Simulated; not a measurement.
Born–Oppenheimer molecular dynamics of BH3O (5 atoms, charge 0, multiplicity 1). It goes on from the last frame of an earlier run, with new velocities.

Theory: RKS PBE/def2-SVP.

* ensemble: NVE (velocity Verlet)
* time step: 0.5 fs
* steps asked: 100
* starting velocities drawn for: 1000 K
* seed: 519129

First frame:

```xyz
5
Properties=species:S:1:pos:R:3
B 0.007 -0.004 -0.005
O -0.014 -0.143 1.363
H -0.818 0.028 1.891
H 1.079 0.229 -0.683
H -1.110 -0.156 -0.521
```

(1) What does the run give?

(2) What happens to the structure?

(3) How do temperature and energy run in time?

Results:

(1) The run went to its last step.

```
steps done                                               : 100
time covered                                             : 50 fs
mean temperature over the second half                    : 887 K
spread of the potential energy over the second half      : 20.4 meV per atom
mean potential energy of the second half above the start : 8.9 meV per atom
```

The conserved energy stayed within 0.58 meV per atom of its start (net change 0.19 meV per atom), so the integration is sound. A run of 0.05 ps of so small a system gives no equilibrium averages.

(2) The same pairs are bonded in the first frame and the last. Pairs count as bonded within 1.25 times the sum of covalent radii (0.12 Å more for H–H). Another seed would give other details.

(3) 
```
time (fs)  T (K)  potential energy less start (eV)  conserved less start (meV/atom)
        0   1000                             0.000                             0.00
      1.5    933                             0.025                            -0.16
        3    472                             0.206                             0.35
      4.5    431                             0.223                             0.44
        6    924                             0.029                            -0.14
      7.5   1102                            -0.040                            -0.01
        9    989                             0.005                             0.21
     10.5    930                             0.029                             0.29
       12   1061                            -0.023                             0.21
     13.5   1245                            -0.095                            -0.02
       15   1126                            -0.050                            -0.18
     16.5    578                             0.165                             0.28
       18    339                             0.259                             0.44
     19.5    635                             0.141                            -0.03
       21    802                             0.077                             0.05
     22.5    808                             0.075                             0.17
       24    845                             0.061                             0.25
     25.5   1036                            -0.013                             0.22
       27   1312                            -0.121                             0.01
     28.5   1341                            -0.133                            -0.09
       30   1016                            -0.005                             0.23
     31.5    799                             0.079                             0.25
       33    754                             0.096                             0.07
     34.5    637                             0.141                             0.18
       36    541                             0.179                             0.20
     37.5    532                             0.183                             0.28
       39    710                             0.114                             0.26
     40.5   1025                            -0.009                             0.07
       42   1194                            -0.075                             0.01
     43.5   1136                            -0.052                             0.17
       45   1041                            -0.016                             0.05
     46.5    818                             0.071                             0.13
       48    595                             0.159                             0.29
     49.5    588                             0.161                             0.20
```

Run time: 45 s on 1 thread of Arm Neoverse V2, on a shared host, peak memory 0.08 GiB.
